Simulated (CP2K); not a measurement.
**PBE/TZV2P-MOLOPT-PBE-GTH (core potential) run of CH7BSi (SMILES CB[SiH3])**

What is the energy change on altering one bond length of CH7BSi at PBE/TZV2P-MOLOPT-PBE-GTH (core potential)? 

The calculation is run with CP2K 2026.2.

## (1) The system as given

CH7BSi: 10 atoms, total charge 0, spin state singlet. As SMILES, `CB[SiH3]`. The shape is that of a PBE0-D4/def2-TZVP optimisation.

Bond lengths: C1–B2 1.550 Å, B2–Si3 2.018 Å, C1–H4 1.106 Å, C1–H5 1.092 Å, C1–H6 1.091 Å, B2–H7 1.201 Å, Si3–H8 1.491 Å, Si3–H9 1.491 Å, Si3–H10 1.494 Å. Some angles: C1–B2–Si3 124.4°, C1–B2–H7 118.6°, Si3–B2–H7 117.0°, B2–C1–H4 102.7°, B2–C1–H5 114.9°, B2–C1–H6 116.1°, B2–Si3–H8 111.7°, B2–Si3–H9 114.0°, B2–Si3–H10 107.9°, H4–C1–H5 105.3°.

## (2) The energy at PBE/TZV2P-MOLOPT-PBE-GTH (core potential)

molecule.xyz reads:

```xyz
10

C     -1.087900     0.975000    -0.576900
B      0.112000     0.000300    -0.689900
Si     1.014100    -0.883100     0.884800
H     -1.958400     0.307500    -0.716200
H     -1.157900     1.712200    -1.380000
H     -1.228600     1.454100     0.393400
H      0.516800    -0.288200    -1.783700
H      1.154200    -2.354100     0.685500
H      0.324900    -0.654200     2.186700
H      2.393700    -0.320800     0.999300
```

calc.inp reads:

```
&GLOBAL
  PROJECT calc
  RUN_TYPE ENERGY
  PRINT_LEVEL MEDIUM
&END GLOBAL

&FORCE_EVAL
  METHOD Quickstep
  &DFT
    BASIS_SET_FILE_NAME BASIS_MOLOPT_UZH
    POTENTIAL_FILE_NAME POTENTIAL_UZH
    # Quickstep
    &QS
      METHOD GPW
      EPS_DEFAULT 1.0E-10
    &END QS
    &MGRID
      CUTOFF 400
      REL_CUTOFF 50
      NGRIDS 4
    &END MGRID
    # isolated system
    &POISSON
      PERIODIC NONE
      POISSON_SOLVER MULTIPOLE
    &END POISSON
    &SCF
      SCF_GUESS ATOMIC
      EPS_SCF 1.0E-06
      MAX_SCF 40
      &OT
        MINIMIZER DIIS
        PRECONDITIONER FULL_SINGLE_INVERSE
      &END OT
      &OUTER_SCF
        EPS_SCF 1.0E-06
        MAX_SCF 5
      &END OUTER_SCF
    &END SCF
    &XC
      &XC_FUNCTIONAL PBE
      &END XC_FUNCTIONAL
    &END XC
    # extra output
    &PRINT
      &MOMENTS
        PERIODIC F
        REFERENCE COM
        MAX_MOMENT 1
      &END MOMENTS
      &MO_CUBES
        NLUMO 3
        NHOMO -1
        WRITE_CUBE F
      &END MO_CUBES
      &HIRSHFELD OFF
      &END HIRSHFELD
    &END PRINT
  &END DFT
  # structure
  &SUBSYS
    &CELL
      ABC 11.4 11.1 11
      PERIODIC NONE
    &END CELL
    &TOPOLOGY
      COORD_FILE_NAME molecule.xyz
      COORD_FILE_FORMAT XYZ
      &CENTER_COORDINATES
      &END CENTER_COORDINATES
    &END TOPOLOGY
    &KIND C
      BASIS_SET TZV2P-MOLOPT-PBE-GTH-q4
      POTENTIAL GTH-PBE-q4
    &END KIND
    &KIND B
      BASIS_SET TZV2P-MOLOPT-PBE-GTH-q3
      POTENTIAL GTH-PBE-q3
    &END KIND
    &KIND Si
      BASIS_SET TZV2P-MOLOPT-PBE-GTH-q4
      POTENTIAL GTH-PBE-q4
    &END KIND
    &KIND H
      BASIS_SET TZV2P-MOLOPT-PBE-GTH-q1
      POTENTIAL GTH-PBE-q1
    &END KIND
  &END SUBSYS
&END FORCE_EVAL
```

The run is started by

```sh
$ OMP_NUM_THREADS=1 cp2k.psmp calc.inp > calc.out
```

Output:

```text
CP2K| version string:                                       CP2K version 2026.2
[...]
 GLOBAL| Method name                                                        CP2K
[...]
 GLOBAL| Run type                                                         ENERGY
[...]
 DFT| Spin restricted Kohn-Sham (RKS) calculation                            RKS
 DFT| Multiplicity                                                             1
[...]
 DFT| Charge                                                                   0
[...]
 FUNCTIONAL| PBE:
 QS| Method:                                                                 GPW
[...]
 QS| Density cutoff [a.u.]:                                                200.0
[...]
 QS| Relative density cutoff [a.u.]:                                        25.0
[...]
                             - Atoms:                                         10
[...]
                             - Spherical basis functions:                    185
[...]
 Number of electrons:                                                         18
[...]
     1 OT DIIS     0.80E-01    2.9     0.11418639       -14.1054985657 -1.41E+01
[...]
     3 OT DIIS     0.80E-01    3.0     0.00000055       -16.5456391941 -1.29E-09
  *** SCF run converged in     3 steps ***
[...]
  Overlap energy of the core charge distribution:               0.00000244352819
  Self energy of the core charge distribution:                -39.48863854982755
  Core Hamiltonian energy:                                     11.78458709801183
  Hartree energy:                                              17.60664179138121
  Exchange-correlation energy:                                 -6.44823197724105
  Total energy:                                               -16.54563919414737
[...]
                     Mulliken Population Analysis
 #  Atom  Element  Kind  Atomic population                           Net charge
       1     C        1          3.987659                              0.012341
       2     B        2          2.901700                              0.098300
       3     Si       3          3.678242                              0.321758
       4     H        4          1.026543                             -0.026543
       5     H        4          1.023974                             -0.023974
       6     H        4          1.035018                             -0.035018
       7     H        4          1.066120                             -0.066120
       8     H        4          1.091255                             -0.091255
       9     H        4          1.098678                             -0.098678
      10     H        4          1.090810                             -0.090810
 # Total charge                             18.000000                  0.000000
[...]
  Dipole moment [Debye]
    X= -0.9733383E+00 Y=  0.6333138E+00 Z= -0.4632711E+00  Total=      1.2502375
[...]
 HOMO - LUMO gap [eV] :    3.997386
 ENERGY| Total FORCE_EVAL ( QS ) energy [hartree]            -16.545639194147366
[...]
```

Run time: 2.3 min. Hardware: 1 thread of Intel Xeon Platinum 8259CL at 2.50GHz (Skylake/Cascade Lake), shared host; peak memory 1.1 GiB.

## (3) The distorted shape at the same level

molecule.xyz reads:

```xyz
10

C     -1.411734     1.205796     0.298123
B     -0.211834     0.231096     0.185123
Si     0.690266    -0.652304     1.759823
H     -2.282234     0.538296     0.158823
H     -1.481734     1.942996    -0.504977
H     -1.552434     1.684896     1.268423
H      0.516800    -0.288200    -1.783700
H      0.830366    -2.123304     1.560523
H      0.001066    -0.423404     3.061723
H      2.069866    -0.090004     1.874323
```

qs.inp reads:

```
&FORCE_EVAL
    METHOD Quickstep
    &DFT
        BASIS_SET_FILE_NAME BASIS_MOLOPT_UZH
        POTENTIAL_FILE_NAME POTENTIAL_UZH
        &QS
            METHOD GPW
            EPS_DEFAULT 1.0E-10
        &END QS
        &MGRID
            CUTOFF 400
            REL_CUTOFF 50
            NGRIDS 4
        &END MGRID
        &POISSON
            PERIODIC NONE
            POISSON_SOLVER MULTIPOLE
        &END POISSON
        &SCF
            SCF_GUESS ATOMIC
            EPS_SCF 1.0E-06
            MAX_SCF 100
            ADDED_MOS 3
            &DIAGONALIZATION
                ALGORITHM STANDARD
            &END DIAGONALIZATION
            &MIXING
                METHOD BROYDEN_MIXING
                ALPHA 0.3
                NBUFFER 8
            &END MIXING
        &END SCF
        &XC
            &XC_FUNCTIONAL PBE
            &END XC_FUNCTIONAL
        &END XC
        &PRINT
            &MOMENTS
                PERIODIC F
                REFERENCE COM
                MAX_MOMENT 1
            &END MOMENTS
            &MO ON
                ENERGIES T
                OCCUPATION_NUMBERS T
                NDIGITS 6
                &EACH
                    QS_SCF 0
                &END EACH
                ADD_LAST NUMERIC
            &END MO
            &HIRSHFELD OFF
            &END HIRSHFELD
        &END PRINT
    &END DFT
    &SUBSYS
        &CELL
            ABC 11.4 11.1 11.8
            PERIODIC NONE
        &END CELL
        &TOPOLOGY
            COORD_FILE_NAME molecule.xyz
            COORD_FILE_FORMAT XYZ
            &CENTER_COORDINATES
            &END CENTER_COORDINATES
        &END TOPOLOGY
        &KIND C
            BASIS_SET TZV2P-MOLOPT-PBE-GTH-q4
            POTENTIAL GTH-PBE-q4
        &END KIND
        &KIND B
            BASIS_SET TZV2P-MOLOPT-PBE-GTH-q3
            POTENTIAL GTH-PBE-q3
        &END KIND
        &KIND Si
            BASIS_SET TZV2P-MOLOPT-PBE-GTH-q4
            POTENTIAL GTH-PBE-q4
        &END KIND
        &KIND H
            BASIS_SET TZV2P-MOLOPT-PBE-GTH-q1
            POTENTIAL GTH-PBE-q1
        &END KIND
    &END SUBSYS
&END FORCE_EVAL

&GLOBAL
    PROJECT qs
    RUN_TYPE ENERGY
    PRINT_LEVEL MEDIUM
&END GLOBAL
```

The run is started by

```sh
$ OMP_NUM_THREADS=1 cp2k.psmp qs.inp > qs.out
```

Output, shortened:

```text
CP2K| version string:                                       CP2K version 2026.2
[...]
 GLOBAL| Method name                                                        CP2K
[...]
 GLOBAL| Run type                                                         ENERGY
[...]
 DFT| Spin restricted Kohn-Sham (RKS) calculation                            RKS
 DFT| Multiplicity                                                             1
[...]
 DFT| Charge                                                                   0
[...]
 FUNCTIONAL| PBE:
 QS| Method:                                                                 GPW
[...]
 QS| Density cutoff [a.u.]:                                                200.0
[...]
 QS| Relative density cutoff [a.u.]:                                        25.0
[...]
                             - Atoms:                                         10
[...]
                             - Spherical basis functions:                    185
[...]
 Number of electrons:                                                         18
[...]
     1 NoMix/Diag. 0.30E+00    2.9     0.91162601       -15.8513378221 -1.59E+01
[...]
    23 Broy./Diag. 0.30E+00    3.9     0.00000055       -16.4432196128 -2.37E-07
  *** SCF run converged in    23 steps ***
[...]
  Overlap energy of the core charge distribution:               0.00000107147242
  Self energy of the core charge distribution:                -39.48863854982755
  Core Hamiltonian energy:                                     11.46792309364566
  Hartree energy:                                              17.87500504675796
  Exchange-correlation energy:                                 -6.29751027482583
  Total energy:                                               -16.44321961277734
[...]
                     Mulliken Population Analysis
 #  Atom  Element  Kind  Atomic population                           Net charge
       1     C        1          3.959269                              0.040731
       2     B        2          2.981017                              0.018983
       3     Si       3          3.664912                              0.335088
       4     H        4          1.014436                             -0.014436
[...]
  Dipole moment [Debye]
    X= -0.1585383E+01 Y=  0.1046068E+01 Z=  0.1368498E+01  Total=      2.3410435
 ENERGY| Total FORCE_EVAL ( QS ) energy [hartree]            -16.443219612777341
[...]
```

Wall time 91 s (1 thread of Intel Xeon Platinum 8259CL at 2.50GHz (Skylake/Cascade Lake), shared host); peak memory 2 GiB.

## (4) Results

At PBE/TZV2P-MOLOPT-PBE-GTH (core potential):

| quantity | value |
| --- | --- |
| first shape: total energy | -16.54564 Eh |
| first shape: dipole moment | 1.25 D |
| first shape: HOMO energy | -6.69 eV |
| first shape: LUMO energy | -2.69 eV |
| first shape: HOMO–LUMO gap | 4.00 eV |
| distorted shape: total energy | -16.44322 Eh |
| distorted shape: dipole moment | 2.34 D |
| distorted shape: HOMO energy | -5.87 eV |
| distorted shape: LUMO energy | -3.09 eV |
| distorted shape: HOMO–LUMO gap | 2.78 eV |
| energy change with the B2–H7 bond stretched from 1.201 to 2.163 Å | 2.787 eV |

What this shows: One bond (distorted shape) is far stretched, which a spin-restricted single reference describes badly; a broken-symmetry solution may lie lower. With the B2–H7 bond stretched from 1.201 to 2.163 Å the energy rises by 2.79 eV (64 kcal/mol). The first shape isn't relaxed at this level, so the change isn't measured from a minimum. A restricted reference can't describe the breaking bond well at this length.
